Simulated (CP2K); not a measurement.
# [BH4]− (borohydride) at SOS-MP2/Ahlrichs-pVDZ (density fitting, minimax 0, ngrids 4, quadrature points 8)

Aim: the vertical electron affinity of [BH4]− (borohydride) at SOS-MP2/Ahlrichs-pVDZ (density fitting, minimax 0, ngrids 4, quadrature points 8), from 2 runs. 

The calculation is run with CP2K 2026.2.

3 further runs of the same task are left out: 3 set aside as unsound or not needed.

## 1. Starting point

The species is [BH4]− (5 atoms), meant as a singlet with charge -1. SMILES: `[BH4-]`. The shape is that of a GFN2-xTB optimisation.

Bond lengths: B1–H2 1.228 Å, B1–H3 1.229 Å, B1–H4 1.229 Å, B1–H5 1.229 Å. Angles: H2–B1–H3 109.5°, H2–B1–H4 109.5°, H2–B1–H5 109.5°, H3–B1–H4 109.5°, H3–B1–H5 109.4°, H4–B1–H5 109.5°.

## 2. A single-point energy at SOS-MP2/Ahlrichs-pVDZ (density fitting, minimax 0, ngrids 4, quadrature points 8)

The input, gas.inp:

```
&FORCE_EVAL
  METHOD QUICKSTEP
  &DFT
    BASIS_SET_FILE_NAME EMSL_BASIS_SETS
    POTENTIAL_FILE_NAME POTENTIAL
    AUTO_BASIS RI_AUX LARGE
    SORT_BASIS EXP
    CHARGE -1
    MULTIPLICITY 1
    # Quickstep
    &QS
      METHOD GAPW
      EPS_DEFAULT 1.0E-10
    &END
    &MGRID
      CUTOFF 220
      REL_CUTOFF 40
      NGRIDS 4
    &END
    &POISSON
      PERIODIC NONE
      POISSON_SOLVER WAVELET
    &END
    &SCF
      SCF_GUESS ATOMIC
      EPS_SCF 1.0E-07
      MAX_SCF 150
      ADDED_MOS 3
      &DIAGONALIZATION
        ALGORITHM STANDARD
      &END
      &MIXING
        METHOD DIRECT_P_MIXING
        ALPHA 0.4
      &END
    &END
    &XC
      &XC_FUNCTIONAL NONE
      &END
      # exact exchange
      &HF
        FRACTION 1
        &SCREENING
          EPS_SCHWARZ 1.0E-09
          SCREEN_ON_INITIAL_P F
        &END
        &INTERACTION_POTENTIAL
          POTENTIAL_TYPE COULOMB
        &END
        &MEMORY
          MAX_MEMORY 1050
        &END
      &END
      # correlation from orbitals
      &WF_CORRELATION
        &RI_SOS_MP2
          QUADRATURE_POINTS 8
        &END
        SCALE_S 1.3
        MEMORY 900
        &INTEGRALS
          ERI_METHOD OS
        &END
        &LOW_SCALING
        &END
      &END
    &END
    # extra output
    &PRINT
      &MOMENTS
        PERIODIC F
        REFERENCE COM
        MAX_MOMENT 1
      &END
      &MO ON
        ENERGIES T
        OCCUPATION_NUMBERS T
        NDIGITS 6
        &EACH
          QS_SCF 0
        &END
        ADD_LAST NUMERIC
      &END
      &HIRSHFELD OFF
      &END
    &END
  &END
  &SUBSYS
    &CELL
      ABC [angstrom] 12 12 12
      PERIODIC NONE
    &END
    &COORD
      B      0.000100     0.000170    -0.000110
      H      0.683660     0.997010     0.217690
      H      0.726340    -0.988490    -0.067070
      H     -0.600410     0.139700    -1.063360
      H     -0.809690    -0.148380     0.912850
    &END
    &TOPOLOGY
      &CENTER_COORDINATES
      &END
    &END
    &KIND B
      BASIS_SET Ahlrichs-pVDZ
      POTENTIAL ALL
    &END
    &KIND H
      BASIS_SET Ahlrichs-pVDZ
      POTENTIAL ALL
    &END
  &END
&END

&GLOBAL
  PROJECT_NAME gas
  RUN_TYPE ENERGY
  PRINT_LEVEL MEDIUM
&END
```

Command:

```console
OMP_NUM_THREADS=1 cp2k.psmp -i gas.inp -o gas.out
```

Standard output (excerpt; [...] marks lines left out):

```text
CP2K| version string:                                       CP2K version 2026.2
[...]
 GLOBAL| Method name                                                        CP2K
[...]
 GLOBAL| Run type                                                         ENERGY
[...]
 DFT| Spin restricted Kohn-Sham (RKS) calculation                            RKS
 DFT| Multiplicity                                                             1
[...]
 DFT| Charge                                                                  -1
[...]
 QS| Method:                                                                GAPW
[...]
 QS| Density cutoff [a.u.]:                                                110.0
[...]
 QS| Relative density cutoff [a.u.]:                                        20.0
[...]
                             - Atoms:                                          5
[...]
                             - Spherical basis functions:                     34
[...]
 Number of electrons:                                                         10
[...]
     1 P_Mix/Diag. 0.40E+00    1.0     0.75246343       -28.9821094564 -2.90E+01
[...]
    15 DIIS/Diag.  0.15E-07    0.5     0.00000002       -26.9539711374 -2.84E-14
  *** SCF run converged in    15 steps ***
[...]
  Overlap energy of the core charge distribution:               0.00001011655934
  Self energy of the core charge distribution:                -21.89423364428449
  Core Hamiltonian energy:                                     -4.37850148861308
  Hartree energy:                                              10.22580654909580
  Exchange-correlation energy:                                  0.00000000000000
  Hartree-Fock Exchange energy:                                -5.46708611634416
[...]
                     Mulliken Population Analysis
 #  Atom  Element  Kind  Atomic population                           Net charge
       1     B        1          5.046101                             -0.046101
       2     H        2          1.238265                             -0.238265
       3     H        2          1.238402                             -0.238402
       4     H        2          1.238563                             -0.238563
       5     H        2          1.238669                             -0.238669
 # Total charge                             10.000000                 -1.000000
[...]
  Dipole moment [Debye]
    X=  0.2820807E-02 Y=  0.1435534E-02 Z= -0.5901721E-03  Total=      0.0032196
[...]
 ENERGY| Total FORCE_EVAL ( QS ) energy [hartree]            -27.104338544012943
[...]
```

It took 9.3 s on 1 thread of Arm Neoverse V1, shared host; peak memory 0.56 GiB.

## 3. Doublet [BH4]2−, same level

The input, calc.inp:

```
&GLOBAL
   PROJECT_NAME calc
   RUN_TYPE ENERGY
   PRINT_LEVEL MEDIUM
&END GLOBAL

&FORCE_EVAL
   METHOD QUICKSTEP
   &DFT
      BASIS_SET_FILE_NAME EMSL_BASIS_SETS
      POTENTIAL_FILE_NAME POTENTIAL
      AUTO_BASIS RI_AUX LARGE
      SORT_BASIS EXP
      CHARGE -2
      MULTIPLICITY 2
      UKS T
      # Quickstep
      &QS
         METHOD GAPW
         EPS_DEFAULT 1.0E-10
      &END QS
      # plane-wave cutoff in Ry
      &MGRID
         CUTOFF 220
         REL_CUTOFF 40
         NGRIDS 4
      &END MGRID
      # cluster boundary conditions
      &POISSON
         PERIODIC NONE
         POISSON_SOLVER WAVELET
      &END POISSON
      &SCF
         SCF_GUESS ATOMIC
         EPS_SCF 1.0E-07
         MAX_SCF 40
         &OT ON
            MINIMIZER DIIS
            PRECONDITIONER FULL_SINGLE_INVERSE
         &END OT
         &OUTER_SCF
            EPS_SCF 1.0E-07
            MAX_SCF 5
         &END OUTER_SCF
      &END SCF
      # functional
      &XC
         &XC_FUNCTIONAL NONE
         &END XC_FUNCTIONAL
         # exact exchange
         &HF
            FRACTION 1
            &SCREENING
               EPS_SCHWARZ 1.0E-09
               SCREEN_ON_INITIAL_P F
            &END SCREENING
            &INTERACTION_POTENTIAL
               POTENTIAL_TYPE COULOMB
            &END INTERACTION_POTENTIAL
            &MEMORY
               MAX_MEMORY 1050
            &END MEMORY
         &END HF
         # correlation from orbitals
         &WF_CORRELATION
            &RI_SOS_MP2
               QUADRATURE_POINTS 8
            &END RI_SOS_MP2
            SCALE_S 1.3
            MEMORY 900
            &INTEGRALS
               ERI_METHOD OS
            &END INTEGRALS
            &LOW_SCALING
            &END LOW_SCALING
         &END WF_CORRELATION
      &END XC
      # extra output
      &PRINT
         &MOMENTS
            PERIODIC F
            REFERENCE COM
            MAX_MOMENT 1
         &END MOMENTS
         &MO_CUBES
            NLUMO 5
            NHOMO -1
            WRITE_CUBE F
         &END MO_CUBES
         &HIRSHFELD OFF
         &END HIRSHFELD
      &END PRINT
   &END DFT
   # structure
   &SUBSYS
      # vacuum box
      &CELL
         ABC [angstrom] 12 12 12
         PERIODIC NONE
      &END CELL
      &COORD
         B      0.000100     0.000170    -0.000110
         H      0.683660     0.997010     0.217690
         H      0.726340    -0.988490    -0.067070
         H     -0.600410     0.139700    -1.063360
         H     -0.809690    -0.148380     0.912850
      &END COORD
      &TOPOLOGY
         &CENTER_COORDINATES
         &END CENTER_COORDINATES
      &END TOPOLOGY
      &KIND B
         BASIS_SET Ahlrichs-pVDZ
         POTENTIAL ALL
      &END KIND
      &KIND H
         BASIS_SET Ahlrichs-pVDZ
         POTENTIAL ALL
      &END KIND
   &END SUBSYS
&END FORCE_EVAL
```

Command:

```console
OMP_NUM_THREADS=1 cp2k.psmp -i calc.inp > calc.out 2>&1
```

Standard output (excerpt; [...] marks lines left out):

```text
CP2K| version string:                                       CP2K version 2026.2
[...]
 GLOBAL| Method name                                                        CP2K
[...]
 GLOBAL| Run type                                                         ENERGY
[...]
 DFT| Spin unrestricted (spin-polarized) Kohn-Sham calculation               UKS
 DFT| Multiplicity                                                             2
[...]
 DFT| Charge                                                                  -2
[...]
 QS| Method:                                                                GAPW
[...]
 QS| Density cutoff [a.u.]:                                                110.0
[...]
 QS| Relative density cutoff [a.u.]:                                        20.0
[...]
                             - Atoms:                                          5
[...]
                             - Spherical basis functions:                     34
[...]
 Number of electrons:                                                          6
[...]
     1 OT DIIS     0.80E-01    1.1     0.33259525       -24.3176093245 -2.43E+01
[...]
     5 OT DIIS     0.80E-01    0.6     0.00000010       -26.4815862978 -3.50E-12
  *** SCF run converged in     5 steps ***
[...]
  Overlap energy of the core charge distribution:               0.00001011655934
  Self energy of the core charge distribution:                -21.89423364428449
  Core Hamiltonian energy:                                     -4.16491391278038
  Hartree energy:                                              10.66369360180666
  Exchange-correlation energy:                                  0.00000000000000
  Hartree-Fock Exchange energy:                                -5.62515277003443
[...]
                     Mulliken Population Analysis
 #  Atom  Element  Kind  Atomic population (alpha,beta) Net charge  Spin moment
       1     B        1         3.265974     2.415150    -0.681124     0.850824
       2     H        2         0.619981     0.661644    -0.281625    -0.041663
       3     H        2         0.620780     0.661582    -0.282362    -0.040802
       4     H        2         0.875132     0.599076    -0.474208     0.276056
       5     H        2         0.618133     0.662547    -0.280680    -0.044414
 # Total charge and spin        6.000000     5.000000    -2.000000     1.000000
[...]
 HOMO - LUMO gap [eV] :   17.021741
[...]
 ENERGY| Total FORCE_EVAL ( QS ) energy [hartree]            -26.636494942343987
[...]
```

Wall time 2.2 min (1 thread of Arm Neoverse V1, shared host); peak memory 0.59 GiB.

## 4. Results

Level: SOS-MP2/Ahlrichs-pVDZ (density fitting, minimax 0, ngrids 4, quadrature points 8).

| quantity | value |
| --- | --- |
| singlet [BH4]−: total energy | -27.10434 Eh |
| singlet [BH4]−: HOMO energy (Hartree–Fock orbitals) | -4.94 eV |
| singlet [BH4]−: LUMO energy (Hartree–Fock orbitals) | 13.10 eV |
| singlet [BH4]−: HOMO–LUMO gap (to an unbound level, set by the basis) | 18.04 eV |
| singlet [BH4]−: correlation energy | -150.4 mEh |
| doublet [BH4]2−: total energy | -26.63649 Eh |
| doublet [BH4]2−: HOMO energy (Hartree–Fock orbitals) (highest over α and β) | 12.59 eV |
| doublet [BH4]2−: LUMO energy (Hartree–Fock orbitals) (lowest over α and β) | 18.70 eV |
| doublet [BH4]2−: correlation energy | -154.9 mEh |
| doublet [BH4]2−: ⟨S²⟩ of the reference determinant | 0.758 |
| vertical electron affinity (to the doublet dianion) | -12.731 eV |

The dianion lies 12.73 eV (1228 kJ/mol) above the anion: the electron isn't bound at this level, and such a value depends on the basis. Without diffuse functions anions come out too high. The HOMO (doublet [BH4]2−) lies at positive energy, 12.59 eV: the electron is unbound at this level or held by a compact basis; values depend on the basis.
